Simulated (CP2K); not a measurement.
# NF3 (nitrogen trifluoride): GFN2-xTB

What is the vertical ionisation energy of NF3 (nitrogen trifluoride) at GFN2-xTB? 

Program for the calculation: CP2K 2026.2.

## Step 1: The structure to begin with

NF3: 4 atoms, total charge 0, spin state singlet. SMILES: `FN(F)F`. The coordinates come from a PBE0-D4/def2-TZVP relaxation.

Bond lengths: F1–N2 1.360 Å, N2–F3 1.360 Å, N2–F4 1.360 Å. Angles: F1–N2–F3 102.1°, F1–N2–F4 102.1°, F3–N2–F4 102.1°.

## Step 2: A single-point energy at GFN2-xTB

gas.inp

```
&GLOBAL
  PROJECT gas
  RUN_TYPE ENERGY
  PRINT_LEVEL MEDIUM
&END

&FORCE_EVAL
  METHOD QUICKSTEP
  &DFT
    CHARGE 0
    MULTIPLICITY 1
    # Quickstep
    &QS
      METHOD XTB
      EPS_DEFAULT 1.0E-10
      &XTB
        GFN_TYPE TBLITE
        &TBLITE
          METHOD GFN2
        &END
        CHECK_ATOMIC_CHARGES F
      &END
    &END
    &POISSON
      PERIODIC NONE
      POISSON_SOLVER ANALYTIC
    &END
    # SCF settings
    &SCF
      SCF_GUESS ATOMIC
      EPS_SCF 1.0E-06
      MAX_SCF 150
      ADDED_MOS 4
      &DIAGONALIZATION
        ALGORITHM STANDARD
      &END
      &MIXING
        METHOD DIRECT_P_MIXING
        ALPHA 0.4
      &END
      &SMEAR ON
        METHOD FERMI_DIRAC
        ELECTRONIC_TEMPERATURE [K] 300
      &END
    &END
    &PRINT
      &MOMENTS
        PERIODIC F
        REFERENCE COM
        MAX_MOMENT 1
      &END
      &MO ON
        ENERGIES T
        OCCUPATION_NUMBERS T
        NDIGITS 6
        &EACH
          QS_SCF 0
        &END
        ADD_LAST NUMERIC
      &END
      &HIRSHFELD OFF
      &END
    &END
  &END
  # structure
  &SUBSYS
    # vacuum box
    &CELL
      ABC [angstrom] 11.3 12.1 11.6
      PERIODIC NONE
    &END
    &COORD
      F      6.275145     6.013430     6.577685
      N      6.014555     5.938940     5.244505
      F      5.024855     5.006600     5.198515
      F      5.329985     7.093400     5.022315
    &END
  &END
&END
```

Command:

```
OMP_NUM_THREADS=1 cp2k.psmp -i gas.inp > gas.out 2>&1
```

What it wrote:

```text
CP2K| version string:                                       CP2K version 2026.2
[...]
 GLOBAL| Method name                                                        CP2K
[...]
 GLOBAL| Run type                                                         ENERGY
[...]
                             - Atoms:                                          4
[...]
                             - Spherical basis functions:                     16
[...]
 Number of electrons:                                                         26
[...]
  *** SCF run converged in     9 steps ***
[...]
  Fermi energy:                                                -0.19560814424319
[...]
 TB_DIPOLE| Moment [Debye]          0.82442453      -0.17287774      -0.62106923
 TB_DIPOLE| Derivative [a.u.]       0.00000000       0.00000000       0.00000000
[...]
 ENERGY| Total FORCE_EVAL ( QS ) energy [hartree]            -16.952465388930726
[...]
```

Wall time 0.26 s (1 thread of Arm Neoverse V1, shared host).

## Step 3: The doublet cation

mol.inp

```
&GLOBAL
   PROJECT_NAME mol
   RUN_TYPE ENERGY
   PRINT_LEVEL MEDIUM
&END

&FORCE_EVAL
   METHOD QS
   &DFT
      CHARGE 1
      MULTIPLICITY 2
      SPIN_POLARIZED T
      &QS
         METHOD XTB
         EPS_DEFAULT 1.0E-10
         &XTB
            GFN_TYPE TBLITE
            &TBLITE
               METHOD GFN2
            &END
            CHECK_ATOMIC_CHARGES F
         &END
      &END
      &POISSON
         PERIODIC NONE
         POISSON_SOLVER ANALYTIC
      &END
      &SCF
         SCF_GUESS ATOMIC
         EPS_SCF 1.0E-06
         MAX_SCF 150
         ADDED_MOS 4
         &DIAGONALIZATION
            ALGORITHM STANDARD
         &END
         &MIXING
            METHOD DIRECT_P_MIXING
            ALPHA 0.4
         &END
         &SMEAR ON
            METHOD FERMI_DIRAC
            ELECTRONIC_TEMPERATURE [K] 300
            FIXED_MAGNETIC_MOMENT 1.0
         &END
      &END
      &PRINT
         &MOMENTS
            PERIODIC F
            REFERENCE COM
            MAX_MOMENT 1
         &END
         &MO ON
            ENERGIES T
            OCCUPATION_NUMBERS T
            NDIGITS 6
            &EACH
               QS_SCF 0
            &END
            ADD_LAST NUMERIC
         &END
         &HIRSHFELD OFF
         &END
      &END
   &END
   &SUBSYS
      &CELL
         ABC 11.3 12.1 11.6
         PERIODIC NONE
      &END
      &COORD
         F      6.275145     6.013430     6.577685
         N      6.014555     5.938940     5.244505
         F      5.024855     5.006600     5.198515
         F      5.329985     7.093400     5.022315
      &END
   &END
&END
```

Command:

```
OMP_NUM_THREADS=1 cp2k.psmp -i mol.inp > mol.out 2>&1
```

What it wrote:

```text
CP2K| version string:                                       CP2K version 2026.2
[...]
 GLOBAL| Method name                                                        CP2K
[...]
 GLOBAL| Run type                                                         ENERGY
[...]
                             - Atoms:                                          4
[...]
                             - Spherical basis functions:                     16
[...]
 Number of electrons:                                                         13
[...]
  *** SCF run converged in    12 steps ***
[...]
  Fermi energy:                                                -0.71064530414708
[...]
 TB_DIPOLE| Moment [Debye]          1.04902402      -0.22006215      -0.79027208
 TB_DIPOLE| Derivative [a.u.]       0.00000000       0.00000000       0.00000000
[...]
 ENERGY| Total FORCE_EVAL ( QS ) energy [hartree]            -16.280595398940374
[...]
```

Wall time 0.28 s (1 thread of Arm Neoverse V1, shared host).

## Step 4: Outcome

At GFN2-xTB:

| quantity | value |
| --- | --- |
| singlet NF3: total energy | -16.95247 Eh |
| singlet NF3: dipole moment (from atomic charges alone) | 1.05 D |
| singlet NF3: HOMO energy | -13.63 eV |
| singlet NF3: LUMO energy | -4.40 eV |
| singlet NF3: HOMO–LUMO gap | 9.23 eV |
| singlet NF3: dispersion energy | -2.46 kJ/mol |
| doublet cation: total energy | -16.28060 Eh |
| doublet cation: HOMO energy (highest over α and β) | -23.34 eV |
| doublet cation: LUMO energy (lowest over α and β) | -22.91 eV |
| doublet cation: dispersion energy | -1.97 kJ/mol |
| vertical ionisation energy (to the doublet cation) | 18.283 eV |

What this shows: The vertical ionisation energy comes to 18.28 eV (1764 kJ/mol). No empirical shift is applied, and without it xTB methods put this difference several eV too high. The dipole (singlet NF3) comes from point charges on the atoms alone, without atomic dipoles, so it is partial.
